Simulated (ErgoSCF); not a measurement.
# SO (sulfur oxide) at UB3P86(VWN5)/6-31G(d) (spherical functions)

Aim: the vertical ionisation energy of SO (sulfur oxide) at UB3P86(VWN5)/6-31G* (spherical functions), from 2 runs. 

The results are computed with ErgoSCF 3.8.

7 further runs of the same task are left out: 1 that didn't finish, 6 set aside as unsound or not needed.

## (1) The molecule

SO has 2 atoms, charge 0, and is taken as a triplet. As SMILES, `O=S`. The bond length is the measured one.

Bond lengths: O1–S2 1.481 Å.

## (2) A single-point energy at UB3P86(VWN5)/6-31G(d) (spherical functions)

input.ego reads:

```
set_nthreads("env")
molecule_inline Angstrom
O        0.000000       0.000000       0.000000
S        0.000000       0.000000       1.481087
EOF
scf.output_mulliken_pop = 1
spin_polarization = 2
basis = "6-31Gs"
scf.max_number_of_iterations = 100
tmpdir = "."
run "B3P86"
```

Command:

```bash
$ ergo input.ego
```

Standard output:

```text
[...]
INDF Weighted mixed functional:
[...]
INSC Energy   1 =       -265.58726274558
[...]
INDE PURIFICATION CONVERGED after 42 iterations
[...]
INDE PURIFICATION CONVERGED after 31 iterations
[...]
INDE PURIFICATION CONVERGED after 30 iterations
[...]
INDE E(LUMO) - E(HOMO) <=          0.28278344178 =          7.69492949495 eV
[...]
INSC Energy  23 =       -473.30399859718  ( diff     -0.000000000001251 )
[...]
RESC CONVERGED after  23 iterations.
RESC FINAL ENERGY:       -473.30399859718
RESC FINAL <S2> =          2.00614335937
[...]
INSC SCF: dipole_moment_x [atomic units] =       0.00000000
INSC SCF: dipole_moment_y [atomic units] =      -0.00000000
INSC SCF: dipole_moment_z [atomic units] =       0.59528103
[...]
```

It took 6.9 s on 1 thread of Arm Neoverse V1, shared host; peak memory 0.26 GiB.

## (3) The doublet cation

input.ego reads:

```
# single point, OS
set_nthreads(1)
molecule_inline Angstrom
O      0.000000     0.000000     0.000000
S      0.000000     0.000000     1.481087
EOF
scf.max_number_of_iterations = 100
tmpdir = "."
basis = "6-31Gs"
charge = 1
scf.output_mulliken_pop = 1
spin_polarization = 1
run "B3P86"
```

Command:

```bash
$ ergo < input.ego
```

Standard output:

```text
[...]
INDF Weighted mixed functional:
[...]
INSC Energy   1 =       -258.32391267686
[...]
ERDE Error in purification: Puri->info.converged() returned false.
ERDE get_dens_from_fock  (GetDensFromFock class) : error while getting density matrix; trying with diagonalization instead.
[...]
INDE PURIFICATION CONVERGED after 30 iterations
[...]
INDE PURIFICATION CONVERGED after 50 iterations
[...]
INDE PURIFICATION CONVERGED after 32 iterations
[...]
INDE E(LUMO) - E(HOMO) <=          0.26904988341 =          7.32122033189 eV
[...]
INSC Energy  33 =       -472.91339915716  ( diff     -0.000000000006821 )
[...]
RESC CONVERGED after  33 iterations.
RESC FINAL ENERGY:       -472.91339915716
RESC FINAL <S2> =          0.75289259999
[...]
INSC SCF: dipole_moment_x [atomic units] =      -0.00000000
INSC SCF: dipole_moment_y [atomic units] =       0.00000000
INSC SCF: dipole_moment_z [atomic units] =       2.78241536
[...]
```

The script printed:

```text
Inline main molecule with 2 atoms.
Error in AllocatorManager destructor: not empty.
```

Run time: 9.9 s. Hardware: 1 thread of Arm Neoverse V1, shared host; peak memory 0.26 GiB.

## (4) Summary of results

Level: UB3P86(VWN5)/6-31G* (spherical functions).

| quantity | value |
| --- | --- |
| triplet SO: total energy | -473.30400 Eh |
| triplet SO: dipole moment | 1.51 D |
| triplet SO: ⟨S²⟩ | 2.006 |
| doublet cation: total energy | -472.91340 Eh |
| doublet cation: ⟨S²⟩ | 0.753 |
| vertical ionisation energy (to the doublet cation) | 10.629 eV |

**Reading.** Removing an electron at fixed nuclei costs 10.63 eV (245 kcal/mol).
